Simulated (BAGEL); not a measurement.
# HF/STO-3G (density fitting with qzvpp-jkfit) run of SiNH3F− (SMILES N[SiH-]F)

What is the vertical ionisation energy of SiNH3F− at HF/STO-3G (density fitting with qzvpp-jkfit)? 

Program for the calculation: BAGEL 1.2.2.

## (1) Starting point

The species is SiNH3F− (6 atoms), meant as a singlet with charge -1. As SMILES, `N[SiH-]F`. The coordinates come from a GFN2-xTB relaxation. This is one conformer, not always the lowest.

Bond lengths: N1–Si2 1.786 Å, Si2–F3 1.719 Å, N1–H4 1.014 Å, N1–H5 1.021 Å, Si2–H6 1.560 Å. Angles: N1–Si2–F3 97.4°, N1–Si2–H6 102.8°, F3–Si2–H6 93.1°, Si2–N1–H4 111.3°, Si2–N1–H5 115.3°, H4–N1–H5 107.1°.

## (2) The energy at HF/STO-3G (density fitting with qzvpp-jkfit)

input.json reads:

```json
{ "bagel": [

{
  "title": "molecule",
  "basis": "sto-3g",
  "df_basis": "qzvpp-jkfit",
  "angstrom": true,
  "geometry": [
    { "atom": "N", "xyz": [      -0.706270,       0.064100,      -0.656360 ] },
    { "atom": "Si", "xyz": [      -0.018400,      -0.572650,       0.864030 ] },
    { "atom": "F", "xyz": [       1.343770,      -1.362790,       0.175370 ] },
    { "atom": "H", "xyz": [      -1.421390,       0.759670,      -0.473570 ] },
    { "atom": "H", "xyz": [      -0.032070,       0.487510,      -1.296370 ] },
    { "atom": "H", "xyz": [       0.834370,       0.624160,       1.386900 ] }
  ]
},

{
  "title": "hf",
  "charge": -1
},

{
  "title": "print",
  "file": "orbitals.molden",
  "orbitals": true
}

]}
```

The run is started by

```console
BAGEL_NUM_THREADS=1 BAGEL input.json > input.out
```

What it wrote:

```text
* using 1 threads per process

  ===============================================================
  ===============================================================

  *** Geometry ***

  { "atom" : "N", "xyz" : [     -1.334657,      0.121131,     -1.240341 ] },
  { "atom" : "Si", "xyz" : [     -0.034771,     -1.082152,      1.632780 ] },
  { "atom" : "F", "xyz" : [      2.539357,     -2.575300,      0.331401 ] },
  { "atom" : "H", "xyz" : [     -2.686038,      1.435568,     -0.894918 ] },
  { "atom" : "H", "xyz" : [     -0.060604,      0.921260,     -2.449784 ] },
  { "atom" : "H", "xyz" : [      1.576731,      1.179491,      2.620861 ] },

  Number of auxiliary basis functions:      336

  Since a DF basis is specified, we compute 2- and 3-index integrals:
    o Being stored without compression. Storage requirement is 0.001 GB

  Number of basis functions:       22
  Number of electrons      :       33

    * METHOD: MOLECULE                             0.06

  *** RHF ***

  === Nuclear Repulsion ===
   105.9374502926

      * DIIS with orbital gradients will be used.

  === RHF iteration (sto-3g) ===
      0       -438.86770668          0.01856560           0.01
      1       -438.93708253          0.00382741           0.01
      2       -438.94049831          0.00111872           0.01
      3       -438.94093021          0.00019653           0.01
      4       -438.94094510          0.00003679           0.01
      5       -438.94094567          0.00000625           0.01
      6       -438.94094569          0.00000150           0.01
      7       -438.94094569          0.00000033           0.01
      8       -438.94094569          0.00000007           0.01
      9       -438.94094569          0.00000002           0.01
     10       -438.94094569          0.00000000           0.01
    * SCF iteration converged.

    * Permanent dipole moment:
           (    0.059931,    -0.251218,     0.362885) a.u.

    * METHOD: HF                                   0.11

    * METHOD: PRINT                                0.00

  ===============================================================
```

Wall time 0.4 s (1 thread of Arm Neoverse V2, shared host); peak memory 0.083 GiB.

## (3) Doublet neutral SiNH3F

input.json reads:

```json
{ "bagel" : [

{
  "title" : "molecule",
  "basis" : "sto-3g",
  "df_basis" : "qzvpp-jkfit",
  "angstrom" : true,
  "geometry" : [
    { "atom" : "N", "xyz" : [   -0.706270,    0.064100,   -0.656360 ] },
    { "atom" : "Si", "xyz" : [   -0.018400,   -0.572650,    0.864030 ] },
    { "atom" : "F", "xyz" : [    1.343770,   -1.362790,    0.175370 ] },
    { "atom" : "H", "xyz" : [   -1.421390,    0.759670,   -0.473570 ] },
    { "atom" : "H", "xyz" : [   -0.032070,    0.487510,   -1.296370 ] },
    { "atom" : "H", "xyz" : [    0.834370,    0.624160,    1.386900 ] }
  ]
},
{ "title" : "uhf", "nopen" : 1 },
{ "title" : "print", "file" : "orbitals.molden", "orbitals" : true }

]}
```

The run is started by

```console
BAGEL_NUM_THREADS=1 BAGEL input.json > input.out
```

What it wrote:

```text
* using 1 threads per process

  ===============================================================
  ===============================================================

  *** Geometry ***

  { "atom" : "N", "xyz" : [     -1.334657,      0.121131,     -1.240341 ] },
  { "atom" : "Si", "xyz" : [     -0.034771,     -1.082152,      1.632780 ] },
  { "atom" : "F", "xyz" : [      2.539357,     -2.575300,      0.331401 ] },
  { "atom" : "H", "xyz" : [     -2.686038,      1.435568,     -0.894918 ] },
  { "atom" : "H", "xyz" : [     -0.060604,      0.921260,     -2.449784 ] },
  { "atom" : "H", "xyz" : [      1.576731,      1.179491,      2.620861 ] },

  Number of auxiliary basis functions:      336

  Since a DF basis is specified, we compute 2- and 3-index integrals:
    o Being stored without compression. Storage requirement is 0.001 GB

  Number of basis functions:       22
  Number of electrons      :       33

    * METHOD: MOLECULE                             0.06

  *** Open-shell HF ***

  === Nuclear Repulsion ===
   105.9374502926

      * DIIS with orbital gradients will be used.

  === UHF iteration (sto-3g) ===
      0       -438.97409995          0.04022627           0.01
      1       -439.06234222          0.01045386           0.01
      2       -439.06957905          0.00347276           0.01
      3       -439.07063627          0.00148189           0.01
      4       -439.07117425          0.00039465           0.01
      5       -439.07123659          0.00018123           0.01
      6       -439.07125902          0.00008455           0.01
      7       -439.07126599          0.00005558           0.01
      8       -439.07127071          0.00001852           0.01
      9       -439.07127098          0.00000913           0.01
     10       -439.07127103          0.00000502           0.01
     11       -439.07127105          0.00000232           0.01
     12       -439.07127106          0.00000115           0.01
     13       -439.07127106          0.00000045           0.01
     14       -439.07127106          0.00000021           0.01
     15       -439.07127106          0.00000009           0.01
     16       -439.07127106          0.00000005           0.01
     17       -439.07127106          0.00000003           0.01
     18       -439.07127106          0.00000001           0.01
     19       -439.07127106          0.00000001           0.01
    * SCF iteration converged.

    * S^2 (UHF) is 0.7569

    * Permanent dipole moment:
           (    0.544277,    -0.280938,    -0.762628) a.u.

    * METHOD: UHF                                  0.29

    * METHOD: PRINT                                0.00

  ===============================================================
```

It took 0.62 s on 1 thread of Arm Neoverse V2, shared host; peak memory 0.083 GiB.

## (4) What came out

At HF/STO-3G (density fitting with qzvpp-jkfit):

| quantity | value |
| --- | --- |
| singlet SiNH3F−: total energy | -438.94095 Eh |
| singlet SiNH3F−: HOMO energy | 3.01 eV |
| singlet SiNH3F−: LUMO energy | 21.11 eV |
| singlet SiNH3F−: HOMO–LUMO gap (to an unbound level, set by the basis) | 18.10 eV |
| doublet neutral SiNH3F: total energy | -439.07127 Eh |
| doublet neutral SiNH3F: dipole moment | 2.49 D |
| doublet neutral SiNH3F: ⟨S²⟩ | 0.757 |
| vertical detachment energy (to the doublet neutral) | -3.546 eV |

What this shows: The species is unbound against losing an electron at this level, by 3.55 eV (−342 kJ/mol); missing correlation or diffuse functions can give that sign where the real anion is bound. In a minimal basis such a difference can be off by several eV, whatever the method. The HOMO (singlet SiNH3F−) lies at positive energy, 3.01 eV: the electron is unbound at this level or held by a compact basis; values depend on the basis.
